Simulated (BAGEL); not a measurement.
# B3LYP/6-31G(d) (density fitting with qzvpp-jkfit, spherical functions) run of C3H3NS (SMILES N#CCC=S)

Aim: the energy change on altering one bond length of C3H3NS at B3LYP/6-31G* (density fitting with qzvpp-jkfit, spherical functions), from 2 runs. 

The results are computed with BAGEL 1.2.2.

### 1 The structure to begin with

The species is C3H3NS (8 atoms), meant as a singlet with charge 0. SMILES: `N#CCC=S`. The shape is that of a GFN2-xTB optimisation. This is one conformer, not always the lowest.

Bond lengths: N1–C2 1.142 Å, C2–C3 1.441 Å, C3–C4 1.497 Å, C4–S5 1.612 Å, C3–H6 1.097 Å, C3–H7 1.096 Å, C4–H8 1.086 Å. Angles: N1–C2–C3 178.8°, C2–C3–C4 112.4°, C3–C4–S5 123.1°, C2–C3–H6 109.1°, C2–C3–H7 109.3°, C4–C3–H6 109.5°, C4–C3–H7 109.7°, C3–C4–H8 116.8°, S5–C4–H8 120.1°, H6–C3–H7 106.6°.

### 2 A single-point energy at B3LYP/6-31G(d) (density fitting with qzvpp-jkfit, spherical functions)

Contents of calc.json:

```json
{ "bagel": [

{
  "title": "molecule",
  "basis": "6-31gs.json",
  "df_basis": "qzvpp-jkfit",
  "angstrom": "true",
  "geometry": [
    { "atom": "N", "xyz": [      -0.160460,      -1.990440,       1.575260 ] },
    { "atom": "C", "xyz": [       0.066690,      -1.006100,       1.042270 ] },
    { "atom": "C", "xyz": [       0.335160,       0.227250,       0.346470 ] },
    { "atom": "C", "xyz": [      -0.396660,       0.318820,      -0.956120 ] },
    { "atom": "S", "xyz": [      -0.319960,       1.608440,      -1.920380 ] },
    { "atom": "H", "xyz": [       1.413980,       0.309940,       0.167290 ] },
    { "atom": "H", "xyz": [       0.057540,       1.072220,       0.987230 ] },
    { "atom": "H", "xyz": [      -0.996300,      -0.540140,      -1.242010 ] }
  ]
},

{
  "title": "ks",
  "xc_func": "b3lyp"
},

{
  "title": "print",
  "file": "orbitals.molden",
  "orbitals": "true"
}

]}
```

The basis set 6-31G* is read from a file made from the Basis Set Exchange's data (not shown).

Command:

```sh
$ BAGEL_NUM_THREADS=1 BAGEL calc.json > calc.out
```

Standard output:

```text
* using 1 threads per process

  ===============================================================
  ===============================================================

  *** Geometry ***

  { "atom" : "N", "xyz" : [     -0.303225,     -3.761386,      2.976810 ] },
  { "atom" : "C", "xyz" : [      0.126026,     -1.901253,      1.969605 ] },
  { "atom" : "C", "xyz" : [      0.633361,      0.429440,      0.654733 ] },
  { "atom" : "C", "xyz" : [     -0.749579,      0.602482,     -1.806805 ] },
  { "atom" : "S", "xyz" : [     -0.604637,      3.039511,     -3.628992 ] },
  { "atom" : "H", "xyz" : [      2.672035,      0.585702,      0.316132 ] },
  { "atom" : "H", "xyz" : [      0.108735,      2.026202,      1.865594 ] },
  { "atom" : "H", "xyz" : [     -1.882734,     -1.020717,     -2.347059 ] },

  Number of auxiliary basis functions:      484

  Since a DF basis is specified, we compute 2- and 3-index integrals:
    o Being stored without compression. Storage requirement is 0.025 GB

  Number of basis functions:       80
  Number of electrons      :       44

    * METHOD: MOLECULE                             0.39

  *** Kohn-Sham DFT ***

    * Removing 15350 points whose weight is below 1.00e-10
    * Grid points: 103898

  === Nuclear Repulsion ===
   173.8167327279

       - DIIS with orbital gradients will be used.

  === KS iteration (b3lyp / 6-31gs.json) ===
      0       -534.93883846          0.13840852           0.50
      1       -476.83311101          0.22708688           0.48
      2       -499.73049756          0.17568583           0.48
      3       -526.44565245          0.18719566           0.48
      4       -564.67931945          0.09173703           0.48
      5       -568.78325613          0.02300638           0.48
      6       -568.80511570          0.01881847           0.51
      7       -568.98984258          0.00623592           0.50
      8       -568.98800697          0.00650585           0.50
      9       -569.00787656          0.00122150           0.48
     10       -569.00863608          0.00021792           0.48
     11       -569.00865963          0.00008135           0.48
     12       -569.00866252          0.00002445           0.48
     13       -569.00866257          0.00002110           0.48
     14       -569.00866276          0.00000868           0.51
     15       -569.00866279          0.00000268           0.50
     16       -569.00866279          0.00000057           0.51
     17       -569.00866279          0.00000015           0.51
     18       -569.00866279          0.00000007           0.50
     19       -569.00866279          0.00000005           0.52
     20       -569.00866279          0.00000003           0.50
     21       -569.00866279          0.00000001           0.52
    * SCF iteration converged.

    * Permanent dipole moment:
           (   -0.303048,    -0.635889,     0.139046) a.u.

    * METHOD: KS                                  11.65

    * METHOD: PRINT                                0.03

  ===============================================================
```

Wall time 12 s (1 thread of Arm Neoverse N1, shared host); peak memory 0.41 GiB.

### 3 The distorted shape at the same level

calc.json: that of step 2 with these lines changed.

```diff
@@ -6,5 +6,5 @@
   "df_basis": "qzvpp-jkfit",
-  "angstrom": "true",
+  "angstrom": true,
   "geometry": [
-    { "atom": "N", "xyz": [      -0.160460,      -1.990440,       1.575260 ] },
+    { "atom": "N", "xyz": [      -0.228595,      -2.285700,       1.735134 ] },
     { "atom": "C", "xyz": [       0.066690,      -1.006100,       1.042270 ] },
@@ -27,3 +27,3 @@
   "file": "orbitals.molden",
-  "orbitals": "true"
+  "orbitals": true
 }
```

The basis set 6-31G* is read from a file made from the Basis Set Exchange's data (not shown).

Command:

```sh
$ BAGEL_NUM_THREADS=1 BAGEL calc.json > calc.out
```

Standard output:

```text
* using 1 threads per process

  ===============================================================
  ===============================================================

  *** Geometry ***

  { "atom" : "N", "xyz" : [     -0.431982,     -4.319347,      3.278928 ] },
  { "atom" : "C", "xyz" : [      0.126026,     -1.901253,      1.969605 ] },
  { "atom" : "C", "xyz" : [      0.633361,      0.429440,      0.654733 ] },
  { "atom" : "C", "xyz" : [     -0.749579,      0.602482,     -1.806805 ] },
  { "atom" : "S", "xyz" : [     -0.604637,      3.039511,     -3.628992 ] },
  { "atom" : "H", "xyz" : [      2.672035,      0.585702,      0.316132 ] },
  { "atom" : "H", "xyz" : [      0.108735,      2.026202,      1.865594 ] },
  { "atom" : "H", "xyz" : [     -1.882734,     -1.020717,     -2.347059 ] },

  Number of auxiliary basis functions:      484

  Since a DF basis is specified, we compute 2- and 3-index integrals:
    o Being stored without compression. Storage requirement is 0.025 GB

  Number of basis functions:       80
  Number of electrons      :       44

    * METHOD: MOLECULE                             0.39

  *** Kohn-Sham DFT ***

    * Removing 14919 points whose weight is below 1.00e-10
    * Grid points: 104329

  === Nuclear Repulsion ===
   166.7581236646

       - DIIS with orbital gradients will be used.

  === KS iteration (b3lyp / 6-31gs.json) ===
      0       -514.88952129          0.15185019           0.51
      1       -326.18359021          0.20375068           0.49
      2       -390.45932591          0.16030483           0.49
      3       -519.67637873          0.19315821           0.48
      4       -565.00751193          0.07569444           0.49
      5       -565.65189364          0.06849542           0.49
      6       -563.47441213          0.05883887           0.49
      7       -563.69753198          0.06235043           0.49
      8       -562.04192019          0.07255505           0.49
      9       -568.47906785          0.02913008           0.48
     10       -568.59837366          0.02530465           0.49
     11       -567.37720186          0.05143471           0.48
     12       -568.82596874          0.01197523           0.49
     13       -568.85432190          0.00883645           0.49
     14       -568.86981449          0.00622265           0.50
     15       -568.88152177          0.00234454           0.50
     16       -568.88363416          0.00136991           0.50
     17       -568.88433043          0.00030621           0.51
     18       -568.88436611          0.00002279           0.50
     19       -568.88436640          0.00000791           0.49
     20       -568.88436642          0.00000540           0.49
     21       -568.88436644          0.00000107           0.49
     22       -568.88436644          0.00000129           0.49
     23       -568.88436644          0.00000075           0.49
     24       -568.88436644          0.00000026           0.49
     25       -568.88436644          0.00000005           0.49
     26       -568.88436644          0.00000002           0.49
     27       -568.88436644          0.00000001           0.49
     28       -568.88436644          0.00000000           0.49
    * SCF iteration converged.

    * Permanent dipole moment:
           (   -0.314635,    -0.765391,     0.238410) a.u.

    * METHOD: KS                                  15.06

    * METHOD: PRINT                                0.03

  ===============================================================
```

Wall time 16 s (1 thread of Arm Neoverse N1, shared host); peak memory 0.41 GiB.

### 4 Results

Level: B3LYP/6-31G* (density fitting with qzvpp-jkfit, spherical functions).

| quantity | value |
| --- | --- |
| first shape: total energy | -569.00866 Eh |
| first shape: dipole moment | 1.82 D |
| first shape: HOMO energy | -6.80 eV |
| first shape: LUMO energy | -2.95 eV |
| first shape: HOMO–LUMO gap | 3.85 eV |
| distorted shape: total energy | -568.88437 Eh |
| distorted shape: dipole moment | 2.19 D |
| distorted shape: HOMO energy | -6.89 eV |
| distorted shape: LUMO energy | -3.05 eV |
| distorted shape: HOMO–LUMO gap | 3.84 eV |
| energy change with the N1–C2 bond stretched from 1.142 to 1.485 Å | 3.382 eV |

With the N1–C2 bond stretched from 1.142 to 1.485 Å the energy rises by 3.38 eV (326 kJ/mol). The first shape isn't relaxed at this level, so the change isn't measured from a minimum.
